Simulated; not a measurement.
## Molecular dynamics of C$_{3}$H$_{5}$N

input.yaml

```yaml
crystal:
  periodic: [false, false, false]
  atoms:
    - { symbol: C, position_ang: [0.285689, 0.854904, -0.741287] }
    - { symbol: C, position_ang: [-0.011865, -0.362895, 0.042169] }
    - { symbol: C, position_ang: [0.066384, -1.726053, 0.304893] }
    - { symbol: "N", position_ang: [-1.132178, -0.876818, 0.752305] }
    - { symbol: H, position_ang: [-0.561908, 1.008236, -1.442234] }
    - { symbol: H, position_ang: [0.342051, 1.755763, -0.096381] }
    - { symbol: H, position_ang: [1.224215, 0.752325, -1.320444] }
    - { symbol: H, position_ang: [1.021468, -0.818829, 0.725324] }
    - { symbol: H, position_ang: [-1.145256, -0.632932, 1.758655] }
basis:
  gaussian: { orbitals: def2-SVP }
hamiltonian:
  xc: pbe
  dispersion: d4
md:
  timestep: 0.5
  n_steps: 200
  ensemble: nve
  temperature: 100.0
  initial_velocities: maxwell_boltzmann
  seed: 6108
```

Run as:

```bash
$ dft run input.yaml --threads 1 --pin off --max-ram 2048MiB --backend cpu --events-out ev --progress --plain --runs-dir out
```

It starts at the highest image of a converged band. Of that band: Neighbouring images differ by up to 1.4 eV, so the band resolves the path poorly. A vibrational analysis at the climbing image gives one clearly imaginary mode, 1103i cm⁻¹: a first-order saddle point.

Output, in part (step lines, the closing report, with atoms numbered from 0):

```
md step     0: t =     0.00 fs  T =   100.0 K  F+E_penalty+E_count = -4667.79164096 eV  E_kin = 0.090482 eV  conserved = -4667.70115896 eV  (29 SCF iters)
md step     1: t =     0.50 fs  T =    98.1 K  F+E_penalty+E_count = -4667.78990856 eV  E_kin = 0.088773 eV  conserved = -4667.70113536 eV  (32 SCF iters)
md step     2: t =     1.00 fs  T =    92.8 K  F+E_penalty+E_count = -4667.78508036 eV  E_kin = 0.084002 eV  conserved = -4667.70107835 eV  (32 SCF iters)
md step     3: t =     1.50 fs  T =    85.1 K  F+E_penalty+E_count = -4667.77804248 eV  E_kin = 0.077038 eV  conserved = -4667.70100459 eV  (32 SCF iters)
md step     4: t =     2.00 fs  T =    76.3 K  F+E_penalty+E_count = -4667.76995062 eV  E_kin = 0.069018 eV  conserved = -4667.70093310 eV  (32 SCF iters)
md step     5: t =     2.50 fs  T =    67.5 K  F+E_penalty+E_count = -4667.76192950 eV  E_kin = 0.061049 eV  conserved = -4667.70088008 eV  (32 SCF iters)
md step     6: t =     3.00 fs  T =    59.6 K  F+E_penalty+E_count = -4667.75481553 eV  E_kin = 0.053960 eV  conserved = -4667.70085524 eV  (32 SCF iters)
md step     7: t =     3.50 fs  T =    53.2 K  F+E_penalty+E_count = -4667.74900412 eV  E_kin = 0.048145 eV  conserved = -4667.70085951 eV  (32 SCF iters)
[... lines left out ...]
Total energy: -4668.28860962 eV, -171.5564421240 hartree
Atom 0 at     0.157378     0.883953    -0.823418 Å, force     1.698434    -0.145908    -0.868614 eV/Å
Atom 1 at     0.364082    -0.237743     0.054171 Å, force    -2.905824    -2.720388     2.002914 eV/Å
Atom 2 at     0.057495    -1.521188     0.432471 Å, force    -1.156824     3.087124    -1.817787 eV/Å
Atom 3 at    -1.234563    -1.067608     0.801440 Å, force     1.301457     0.791812     0.594195 eV/Å
Atom 4 at    -0.742996     0.941644    -1.470332 Å, force    -0.234108    -0.769193     0.169011 eV/Å
Atom 5 at     0.255920     1.891672    -0.410272 Å, force     0.238442     0.443183     0.499010 eV/Å
Atom 6 at     1.053039     0.679797    -1.471499 Å, force    -0.153275     0.875803    -0.550014 eV/Å
Atom 7 at     0.167264    -2.430113    -0.149655 Å, force     0.971674    -1.118454     0.361739 eV/Å
Atom 8 at    -1.274756    -0.645756     1.759366 Å, force     0.240025    -0.443979    -0.390453 eV/Å
Dipole moment:     0.228809     0.188647    -0.138892 e Å
```

The steps, from the saved trajectory:

```csv
time (fs),T (K),potential energy less start (eV),conserved less start (meV/atom)
0.0,100,0.000,0.00
3.0,60,0.037,0.03
6.0,32,0.061,0.03
9.0,44,0.051,0.04
12.0,106,-0.005,0.03
15.0,202,-0.092,0.05
18.0,448,-0.314,0.07
21.0,935,-0.756,-0.02
24.0,1351,-1.133,-0.11
27.0,1398,-1.175,-0.05
30.0,1446,-1.218,0.00
33.0,1640,-1.394,-0.07
36.0,1557,-1.319,-0.12
39.0,1151,-0.951,-0.05
42.0,786,-0.622,-0.05
45.0,505,-0.366,0.08
48.0,637,-0.486,-0.03
51.0,858,-0.686,-0.04
54.0,1059,-0.868,-0.04
57.0,1234,-1.026,-0.06
60.0,1210,-1.005,-0.04
63.0,1217,-1.010,0.05
66.0,1587,-1.346,-0.08
69.0,1746,-1.491,-0.20
72.0,1327,-1.111,-0.06
75.0,888,-0.713,-0.01
78.0,811,-0.643,-0.04
81.0,948,-0.768,-0.07
84.0,1141,-0.943,-0.07
87.0,1250,-1.042,-0.14
90.0,1024,-0.837,-0.05
93.0,826,-0.657,-0.01
96.0,720,-0.562,-0.06
99.0,634,-0.483,-0.01
```

The run went to its last step. The conserved energy stayed within 0.2 meV per atom of its start (net change -0.023 meV per atom), so the integration is sound. The system heated up, since it started high on the potential surface and ran downhill. A run of 0.1 ps of so small a system gives no equilibrium averages. The orbitals stay closed-shell, which can raise the energy where a bond breaks towards radicals; this wasn't checked here.

The step under study would form C2–H8 and break C3–H8. These pairs go: C2–H8 1.32 → 2.21 Å, C3–H8 1.38 → 1.08 Å. In the last frame they stand as before the step (other bonds may differ from the relaxed reactants and products). Also parted: C2–N4 1.42 → 1.95 Å. It ends as one piece, C3H5N. Pairs count as bonded within 1.25 times the sum of covalent radii (0.12 Å more for H–H).

Last frame:

```xyz
9
Properties=species:S:1:pos:R:3
C 0.157 0.884 -0.823
C 0.364 -0.238 0.054
C 0.058 -1.521 0.432
N -1.235 -1.068 0.801
H -0.743 0.942 -1.470
H 0.256 1.892 -0.410
H 1.053 0.680 -1.472
H 0.167 -2.430 -0.150
H -1.275 -0.646 1.759
```

Time of the run: 5.1 min on 1 thread of Arm Neoverse V2, on a shared host, peak memory 0.14 GiB.
